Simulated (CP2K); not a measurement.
**PM6 run of [CF3]+ (SMILES F[C+](F)F)**

What is the vertical ionisation energy of [CF3]+ at PM6? 

The results are computed with CP2K 2026.2.

2 further runs of the same task are left out: 1 that didn't finish, 1 set aside as unsound or not needed. Runs told in other sessions of the task aren't counted.

### 1 The system as given

[CF3]+: 4 atoms, total charge +1, spin state singlet. As SMILES, `F[C+](F)F`. The coordinates come from a PBE0-D4/def2-TZVP relaxation.

Bond lengths: F1–C2 1.230 Å, C2–F3 1.230 Å, C2–F4 1.230 Å. Angles: F1–C2–F3 120.0°, F1–C2–F4 120.0°, F3–C2–F4 120.0°.

### 2 The energy at PM6

The input, gas.inp:

```
&GLOBAL
 PROJECT gas
 RUN_TYPE ENERGY
 PRINT_LEVEL MEDIUM
&END
&FORCE_EVAL
 METHOD QUICKSTEP
 &DFT
  CHARGE 1
  # Quickstep
  &QS
   METHOD PM6
   EPS_DEFAULT 1.0E-10
   &SE
    &COULOMB
     CUTOFF [angstrom] 50
     RC_RANGE [angstrom] 0
    &END
    &EXCHANGE
     CUTOFF [angstrom] 50
     RC_RANGE [angstrom] 0
    &END
   &END
  &END
  # cluster boundary conditions
  &POISSON
   PERIODIC NONE
   POISSON_SOLVER ANALYTIC
  &END
  &SCF
   SCF_GUESS ATOMIC
   EPS_SCF 1.0E-07
   MAX_SCF 40
   &OT
    MINIMIZER DIIS
    PRECONDITIONER FULL_SINGLE_INVERSE
   &END
   &OUTER_SCF
    EPS_SCF 1.0E-07
    MAX_SCF 5
   &END
  &END
  &PRINT
   &MOMENTS
    PERIODIC F
    REFERENCE COM
    MAX_MOMENT 1
   &END
   &MO_CUBES
    NLUMO 1
    NHOMO -1
    WRITE_CUBE F
   &END
   &HIRSHFELD OFF
   &END
  &END
 &END
 # atoms, cell and kinds
 &SUBSYS
  # vacuum box
  &CELL
   ABC 11.3 12.1 11.6
   PERIODIC NONE
  &END
  &COORD
   UNIT bohr
   F      1.3201627    -0.2165626     1.8999306
   C      0.0000000     0.0000000     0.0000000
   F     -1.1517881    -1.8394594    -0.8303457
   F     -0.1681856     2.0560220    -1.0695850
  &END
  &TOPOLOGY
   &CENTER_COORDINATES
   &END
  &END
 &END
&END
```

Started as:

```bash
$ OMP_NUM_THREADS=1 cp2k.psmp gas.inp > gas.out
```

Standard output:

```text
CP2K| version string:                                       CP2K version 2026.2
[...]
 GLOBAL| Method name                                                        CP2K
[...]
 GLOBAL| Run type                                                         ENERGY
[...]
                             - Atoms:                                          4
[...]
                             - Spherical basis functions:                     16
[...]
 Number of electrons:                                                         24
[...]
     1 OT DIIS     0.80E-01    0.0     0.46609988       -52.8678473781 -5.29E+01
[...]
    14 OT DIIS     0.80E-01    0.0     0.00000006       -56.0418605231 -5.83E-13
  *** SCF run converged in    14 steps ***
  Core-core repulsion energy [eV]:                           1630.13590265676430
  Core Hamiltonian energy [eV]:                             -2491.54576858050450
  Two-electron integral energy [eV]:                        -1327.13342561092327
  Electronic energy [eV]:                                   -3155.11248138596602
  Total energy [eV]:                                        -1524.97657872920149
  Atomic reference energy [eV]:                              1529.54226677888187
  Heat of formation [kcal/mol]:                               105.28727599707160
[...]
 SE_DIPOLE| Moment [Debye]          0.00013974      -0.00000172       0.00002506
 SE_DIPOLE| Derivative [a.u.]       0.00000000       0.00000000       0.00000000
 *** WARNING in qs_scf_post_se.F:140 :: Printing of MO cube files not ***
 *** implemented for Semi-Empirical method.                           ***
 ENERGY| Total FORCE_EVAL ( QS ) energy [hartree]            -56.041860523083045
[...]
```

Run time: 0.47 s. Hardware: 1 thread of Arm Neoverse V2, shared host.

### 3 Doublet [CF3]2+ at the same level

The input, molecule.inp:

```
&FORCE_EVAL
  METHOD QUICKSTEP
  &DFT
    CHARGE 2
    MULTIPLICITY 2
    UKS T
    &QS
      METHOD PM6
      EPS_DEFAULT 1.0E-10
      &SE
        &COULOMB
          CUTOFF [angstrom] 50
          RC_RANGE [angstrom] 0
        &END COULOMB
        &EXCHANGE
          CUTOFF [angstrom] 50
          RC_RANGE [angstrom] 0
        &END EXCHANGE
      &END SE
    &END QS
    &POISSON
      PERIODIC NONE
      POISSON_SOLVER ANALYTIC
    &END POISSON
    &SCF
      SCF_GUESS ATOMIC
      EPS_SCF 1.0E-07
      MAX_SCF 40
      &OT
        MINIMIZER DIIS
        PRECONDITIONER FULL_SINGLE_INVERSE
      &END OT
      &OUTER_SCF
        EPS_SCF 1.0E-07
        MAX_SCF 5
      &END OUTER_SCF
    &END SCF
    &PRINT
      &MOMENTS
        PERIODIC F
        REFERENCE COM
        MAX_MOMENT 1
      &END MOMENTS
      &MO_CUBES
        NLUMO 1
        NHOMO -1
        WRITE_CUBE F
      &END MO_CUBES
      &HIRSHFELD OFF
      &END HIRSHFELD
    &END PRINT
  &END DFT
  &SUBSYS
    &CELL
      ABC 11.3 12.1 11.6
      PERIODIC NONE
    &END CELL
    &COORD
      UNIT bohr
      F      1.3201627    -0.2165626     1.8999306
      C      0.0000000     0.0000000     0.0000000
      F     -1.1517881    -1.8394594    -0.8303457
      F     -0.1681856     2.0560220    -1.0695850
    &END COORD
    &TOPOLOGY
      &CENTER_COORDINATES
      &END CENTER_COORDINATES
    &END TOPOLOGY
  &END SUBSYS
&END FORCE_EVAL

&GLOBAL
  PROJECT molecule
  RUN_TYPE ENERGY
  PRINT_LEVEL MEDIUM
&END GLOBAL
```

Started as:

```bash
$ OMP_NUM_THREADS=1 cp2k.psmp -i molecule.inp > molecule.out 2>&1
```

Standard output:

```text
CP2K| version string:                                       CP2K version 2026.2
[...]
 GLOBAL| Method name                                                        CP2K
[...]
 GLOBAL| Run type                                                         ENERGY
[...]
                             - Atoms:                                          4
[...]
                             - Spherical basis functions:                     16
[...]
 Number of electrons:                                                         12
[...]
     1 OT DIIS     0.80E-01    0.0     0.24586168       -51.8872223621 -5.19E+01
[...]
    32 OT DIIS     0.80E-01    0.0     0.00000010       -55.1635844085 -2.84E-12
  *** SCF run converged in    32 steps ***
  Core-core repulsion energy [eV]:                           1630.13590265676430
  Core Hamiltonian energy [eV]:                             -2388.62080220384360
  Two-electron integral energy [eV]:                        -1485.18514139041667
  Electronic energy [eV]:                                   -3131.21337289905205
  Total energy [eV]:                                        -1501.07747024228752
  Atomic reference energy [eV]:                              1529.54226677888187
  Heat of formation [kcal/mol]:                               656.41385406495078
[...]
 SE_DIPOLE| Moment [Debye]          0.13380617      -1.63571267       0.85075179
 SE_DIPOLE| Derivative [a.u.]       0.00000000       0.00000000       0.00000000
 *** WARNING in qs_scf_post_se.F:140 :: Printing of MO cube files not ***
 *** implemented for Semi-Empirical method.                           ***
 ENERGY| Total FORCE_EVAL ( QS ) energy [hartree]            -55.163584408465091
[...]
```

Run time: 2.1 s. Hardware: 1 thread of Arm Neoverse V2, shared host.

### 4 Outcome

Level: PM6.

| quantity | value |
| --- | --- |
| singlet [CF3]+: total energy | -56.04186 Eh |
| singlet [CF3]+: heat of formation | 105.3 kcal/mol |
| doublet [CF3]2+: total energy | -55.16358 Eh |
| doublet [CF3]2+: heat of formation | 656.4 kcal/mol |
| vertical ionisation energy (to the doublet dication) | 23.899 eV |

Removing an electron at fixed nuclei costs 23.90 eV (551 kcal/mol).
